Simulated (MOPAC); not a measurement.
**RM1 run of [C2H3O2]− (SMILES CC(=O)[O-])**

Aim: the adiabatic ionisation energy of [C2H3O2]− at RM1, from 2 runs. 

The results are computed with MOPAC 23.2.5.

3 further runs of the same task are left out: 3 set aside as unsound or not needed.

## (1) The molecule

[C2H3O2]− has 7 atoms, charge -1, and is taken as a singlet. SMILES: `CC(=O)[O-]`. All atoms were displaced at random from a relaxed shape. The run starts from this shape.

Bond lengths: C1–C2 1.579 Å, C2–O3 1.272 Å, C2–O4 1.222 Å, C1–H5 1.107 Å, C1–H6 1.085 Å, C1–H7 1.080 Å. Angles: C1–C2–O3 113.8°, C1–C2–O4 117.2°, O3–C2–O4 128.9°, C2–C1–H5 109.7°, C2–C1–H6 110.7°, C2–C1–H7 108.8°, H5–C1–H6 110.3°, H5–C1–H7 107.6°, H6–C1–H7 109.8°.

## (2) A structure relaxation at RM1

c2h3o2.mop

```
RM1 DISP PRECISE CYCLES=300 GNORM=0.02 GRADIENTS EF CHARGE=-1 AUX(PRECISION=9) THREADS=1
optimise of C2H3O2

C     -0.343144 +1     0.563327 +1    -0.147256 +1
C      0.490095 +1    -0.732956 +1     0.196374 +1
O      0.861107 +1    -0.798298 +1     1.411805 +1
O      0.653106 +1    -1.546420 +1    -0.700748 +1
H     -0.291099 +1     0.761994 +1    -1.235339 +1
H      0.028124 +1     1.416993 +1     0.409425 +1
H     -1.379202 +1     0.386742 +1     0.102909 +1
```

Command:

```console
$ mopac c2h3o2.mop
```

c2h3o2.out:

```text
MOPAC v23.2.5
RM1 CALCULATION RESULTS
[...]
 *  GNORM      - EXIT WHEN GRADIENT NORM DROPS BELOW 0.020
[...]
           Empirical Formula: C2 H3 O2  =     7 atoms
      MOLECULAR POINT GROUP   :   Cs
[...]
 CYCLE:     1 TIME:   0.004 TIME LEFT:  2.00D  GRAD.:   113.701 HEAT: -112.0763
[...]
 CYCLE:    18 TIME:   0.004 TIME LEFT:  2.00D  GRAD.:     0.010 HEAT: -114.2701
[...]
     SCF FIELD WAS ACHIEVED
[...]
                              SUM =       -114.27011 KCAL/MOL = FINAL HEAT OF FORMATION
          TOTAL ENERGY            =       -927.41715 EV
          ELECTRONIC ENERGY       =      -2357.92735 EV
          CORE-CORE REPULSION     =       1430.51021 EV
          COSMO AREA              =         89.27 SQUARE ANGSTROMS
          COSMO VOLUME            =         71.25 CUBIC ANGSTROMS
          GRADIENT NORM           =          0.01039          =       0.00393 PER ATOM
          IONIZATION POTENTIAL    =          3.903612 EV
          HOMO LUMO ENERGIES (EV) =         -3.904  8.315
          NO. OF FILLED LEVELS    =         12
          MOLECULAR WEIGHT        =         59.0445         POINT GROUP:  Cs
[...]
                             CARTESIAN COORDINATES
   1    C       -0.337719265     0.550116515    -0.151834096
   2    C        0.469048787    -0.710288979     0.212412544
   3    O        0.869388560    -0.815177804     1.396521084
   4    O        0.665726381    -1.554176699    -0.694278783
   5    H       -0.292778886     0.781017473    -1.223231357
   6    H        0.016543255     1.436351165     0.388842504
   7    H       -1.395292672     0.413872846     0.106941152
           Empirical Formula: C2 H3 O2  =     7 atoms
      MOLECULAR POINT GROUP   :   Cs
[...]
              NET ATOMIC CHARGES AND DIPOLE CONTRIBUTIONS
  ATOM NO.   TYPE          CHARGE      No. of ELECS.   s-Pop       p-Pop
    1          C          -0.265116        4.2651     1.17734     3.08778
    2          C           0.399296        3.6007     1.17506     2.42565
    3          O          -0.618959        6.6190     1.91295     4.70601
    4          O          -0.617999        6.6180     1.91289     4.70511
    5          H           0.035003        0.9650     0.96500
    6          H           0.034783        0.9652     0.96522
    7          H           0.032992        0.9670     0.96701
 DIPOLE           X         Y         Z       TOTAL
 POINT-CHG.    -1.509     2.386    -0.700     2.909
 HYBRID        -0.448     0.648    -0.175     0.807
 SUM           -1.957     3.035    -0.875     3.716
[...]
 * JOB ENDED NORMALLY *
[...]
```

It took 0.06 s on 1 thread of Arm Neoverse V2, shared host.

Steps, from the record of the run:

```tsv
step	energy from the first frame kept (eV)	largest force (eV/Å)
0	0.0000	3.8268
1	-0.0225	3.5991
2	-0.0585	1.6946
3	-0.0832	0.9986
4	-0.0908	0.2895
5	-0.0916	0.3968
6	-0.0937	0.2019
7	-0.0939	0.2518
8	-0.0949	0.0473
9	-0.0950	0.0349
10	-0.0951	0.0345
11	-0.0951	0.0139
12	-0.0951	0.0078
13	-0.0951	0.0046
14	-0.0951	0.0047
15	-0.0951	0.0018
16	-0.0951	0.0007
17	-0.0951	0.0003
```

After the run. Bond lengths: C1–C2 1.540 Å, C2–O3 1.254 Å, C2–O4 1.254 Å, C1–H5 1.097 Å, C1–H6 1.097 Å, C1–H7 1.097 Å. Angles: C1–C2–O3 117.3°, C1–C2–O4 117.5°, O3–C2–O4 125.2°, C2–C1–H5 112.4°, C2–C1–H6 112.1°, C2–C1–H7 110.3°, H5–C1–H6 107.3°, H5–C1–H7 107.2°, H6–C1–H7 107.2°.

## (3) Doublet neutral C2H3O2: a structure relaxation at RM1

calc.mop

```
RM1 DISP UHF CHARGE=0 GNORM=0.05 CYCLES=300 AUX(PRECISION=6) T=10M THREADS=1


C     -0.337719 +1     0.550117 +1    -0.151834 +1
C      0.469049 +1    -0.710289 +1     0.212413 +1
O      0.869389 +1    -0.815178 +1     1.396521 +1
O      0.665726 +1    -1.554177 +1    -0.694279 +1
H     -0.292779 +1     0.781017 +1    -1.223231 +1
H      0.016543 +1     1.436351 +1     0.388843 +1
H     -1.395293 +1     0.413873 +1     0.106941 +1
```

Command:

```console
$ mopac calc.mop
```

calc.out:

```text
MOPAC v23.2.5
RM1 CALCULATION RESULTS
[...]
 *  GNORM      - EXIT WHEN GRADIENT NORM DROPS BELOW 0.050
[...]
           Empirical Formula: C2 H3 O2  =     7 atoms
      MOLECULAR POINT GROUP   :   Cs
[...]
 CYCLE:     1 TIME:   0.004 TIME LEFT: 10.00M  GRAD.:   172.518 HEAT: -39.32714
[...]
 CYCLE:    57 TIME:   0.000 TIME LEFT: 10.00M  GRAD.:     0.095 HEAT: -44.97259
[...]
     SCF FIELD WAS ACHIEVED
[...]
                              SUM =        -44.97259 KCAL/MOL = FINAL HEAT OF FORMATION
          TOTAL ENERGY            =       -924.41212 EV
          ELECTRONIC ENERGY       =      -2353.96077 EV
          CORE-CORE REPULSION     =       1429.54864 EV
          COSMO AREA              =         89.40 SQUARE ANGSTROMS
          COSMO VOLUME            =         71.36 CUBIC ANGSTROMS
          GRADIENT NORM           =          0.09502          =       0.03591 PER ATOM
          IONIZATION POTENTIAL    =         11.516609 EV
          ALPHA SOMO LUMO (EV)    =        -11.575  0.839
          BETA  SOMO LUMO (EV)    =        -11.517 -1.763
          NO. OF ALPHA ELECTRONS  =         12
          NO. OF BETA  ELECTRONS  =         11
          MOLECULAR WEIGHT        =         59.0445         POINT GROUP:  C1
[...]
                             CARTESIAN COORDINATES
   1    C       -0.339782567     0.545280162    -0.169770366
   2    C        0.455223105    -0.650599431     0.269747817
   3    O        0.930005425    -0.847169240     1.376208492
   4    O        0.618714575    -1.559661650    -0.683875456
   5    H       -0.175369086     0.809816458    -1.224339881
   6    H       -0.079747574     1.425244666     0.437713749
   7    H       -1.415765937     0.356135979    -0.037347998
           Empirical Formula: C2 H3 O2  =     7 atoms
      MOLECULAR POINT GROUP   :   C1
[...]
              NET ATOMIC CHARGES AND DIPOLE CONTRIBUTIONS
  ATOM NO.   TYPE          CHARGE      No. of ELECS.   s-Pop       p-Pop
    1          C          -0.230641        4.2306     1.15951     3.07114
    2          C           0.305129        3.6949     1.20476     2.49011
    3          O          -0.320752        6.3208     1.91064     4.41011
    4          O          -0.082729        6.0827     1.93346     4.14927
    5          H           0.103003        0.8970     0.89700
    6          H           0.115611        0.8844     0.88439
    7          H           0.110380        0.8896     0.88962
 DIPOLE           X         Y         Z       TOTAL
 POINT-CHG.    -1.517     1.748    -1.648     2.841
 HYBRID        -0.125     0.113    -0.145     0.223
 SUM           -1.642     1.862    -1.792     3.062
[...]
                    (S**2)  =    0.753561
[...]
 * JOB ENDED NORMALLY *
[...]
```

Run time: 0.14 s. Hardware: 1 thread of Arm Neoverse V2, shared host.

The path in brief:

```tsv
step	energy from the first frame kept (eV)	largest force (eV/Å)
0	0.0000	6.1715
3	-0.2292	0.5736
6	-0.2392	0.4129
9	-0.2436	0.0619
12	-0.2441	0.0117
15	-0.2441	0.0034
18	-0.2441	0.0048
21	-0.2441	0.0080
24	-0.2443	0.0210
27	-0.2443	0.0236
30	-0.2446	0.0175
33	-0.2448	0.0090
36	-0.2448	0.0105
39	-0.2448	0.0100
42	-0.2448	0.0064
45	-0.2448	0.0037
48	-0.2448	0.0024
51	-0.2448	0.0026
54	-0.2448	0.0026
56	-0.2448	0.0027
```

After the run. Bond lengths: C1–C2 1.502 Å, C2–O3 1.220 Å, C2–O4 1.328 Å, C1–H5 1.100 Å, C1–H6 1.100 Å, C1–H7 1.100 Å. Angles: C1–C2–O3 126.9°, C1–C2–O4 113.6°, O3–C2–O4 119.6°, C2–C1–H5 113.1°, C2–C1–H6 110.5°, C2–C1–H7 110.2°, H5–C1–H6 107.6°, H5–C1–H7 107.6°, H6–C1–H7 107.6°.

## (4) Summary of results

At RM1:

| quantity | value |
| --- | --- |
| run 1, RM1: total energy at the end | -34.08195 Eh |
| run 1, RM1: HOMO energy | -3.90 eV |
| run 1, RM1: LUMO energy | 8.31 eV |
| run 1, RM1: HOMO–LUMO gap | 12.22 eV |
| run 1, RM1: heat of formation | -114.3 kcal/mol |
| doublet neutral C2H3O2: total energy at the end | -33.97152 Eh |
| doublet neutral C2H3O2: dipole moment | 3.06 D |
| doublet neutral C2H3O2: HOMO energy (over α and β) | -11.52 eV |
| doublet neutral C2H3O2: LUMO energy (over α and β) | -1.76 eV |
| doublet neutral C2H3O2: heat of formation | -45.0 kcal/mol |
| doublet neutral C2H3O2: ⟨S²⟩ | 0.754 |
| adiabatic ionisation energy (to the doublet neutral, no zero-point term) | 3.005 eV |

The adiabatic ionisation energy (to the doublet neutral, no zero-point term) is 3.01 eV (290 kJ/mol). The optimisation (run 1, RM1) took 17 steps and changed the energy by -0.095 eV. The optimisation (doublet neutral C2H3O2) took 56 steps and changed the energy by -0.245 eV.
